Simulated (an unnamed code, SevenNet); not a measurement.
Elastic constant C12 (GPa) of 30 elemental solids other than molecular ones, computed with the machine-learned potential SevenNet-l3i5 (trained on PBE and PBE+U data) and with r²SCAN in the unnamed code (PAW). The set holds measured phases with no doubt noted on the run or the magnetic state but for the caveats below. 5 more of the class have both values but aren't in it, for one of these reasons: built or high-temperature cells, doubts on the run or the magnetic state, unlike cells, values of zero, layered or molecular crystals. Solids without a value at one level (not run, failed, or a magnetic order lost), or held back for tests, aren't counted.

All rows, in order of the shift (worked out from unrounded values):

```tsv
solid	SevenNet-l3i5	r²SCAN	shift (%)
hcp Be	125	18.6	-85
bcc Ba	16.3	6.39	-61
diamond	271	120	-56
hcp Zn	73.8	45.0	-39
double-hcp La	23.0	16.5	-28
hcp Os	328	237	-28
hcp Ru	263	198	-25
body-centred tetragonal In	38.7	29.2	-25
hcp Ti	111	89.1	-19.5
fcc Ir	300	249	-17.0
fcc Rh	229	199	-13.0
hcp Mg	29.3	26.0	-11.4
diamond-structure Si	67.8	61.6	-9.2
hcp Zr	71.4	65.1	-8.8
hcp Tc	265	242	-8.8
hcp Re	313	292	-6.5
hcp Cd	43.7	41.3	-5.6
diamond-structure Ge	44.0	43.8	-0.3
fcc Cu	141	143	+1.2
hcp Y	27.7	29.1	+5.3
fcc Pt	224	242	+8.5
fcc Pb	37.3	40.9	+9.8
fcc Au	131	144	+10.0
fcc Ag	84.2	92.7	+10.1
fcc Pd	147	170	+16.0
fcc Al	62.1	73.3	+18.0
hcp Tl	25.4	30.0	+18.1
fcc Ca	12.7	15.5	+22
hcp Sc	33.6	42.9	+27
fcc Sr	7.96	10.2	+28
```

The shift from SevenNet-l3i5 to r²SCAN has a median of -7.6 %, and eight in ten lie between -41 % and +18.5 %; r²SCAN is the larger in 12 of 30. Each level is at its own cell, so the shift holds the change of volume too.

The unnamed code's runs of these crystals have no spin polarisation. A magnetic state wasn't tried for fcc Pd, hcp Sc, fcc Pt, hcp Ti, hcp Y, fcc Rh with meta-GGA or hybrid levels, which favour moments.

Spin–orbit coupling is left out, also for the solids with elements from indium on (body-centred tetragonal In, fcc Pt, hcp Os, bcc Ba, double-hcp La, hcp Tl, fcc Ir, hcp Re, fcc Pb, fcc Au); its size isn't shown.

Each level is taken at its own relaxed cell. The unnamed code's density-functional and Hartree–Fock values are scalar-relativistic unless marked +SOC, with PAW data made under PBE.

The unnamed code is a first-principles code.
